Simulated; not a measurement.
Input:

Input:
```yaml
crystal:
  periodic: [false, false, false]
  atoms:
    - {symbol: Al, position_ang: [-0.00000000, -0.00000000, -0.00000000]}
    - {symbol: H, position_ang: [0.67946849, -0.42854823, 1.36068290]}
    - {symbol: H, position_ang: [-0.32995491, 1.52085440, -0.27371628]}
    - {symbol: H, position_ang: [-0.34951358, -1.09230618, -1.08696662]}
basis:
  gaussian:
    orbitals: def2-TZVP
magnetization: {spin_polarized: false}
correlation: {method: mp2, electrons: outside_noble_gas}
relax: {f_tol: 0.003, max_steps: 100}
```

Problem. Which total energy does the run end on?

Solution. -243.72628 Eh (MP2/def2-TZVP). The basis has 55 functions.
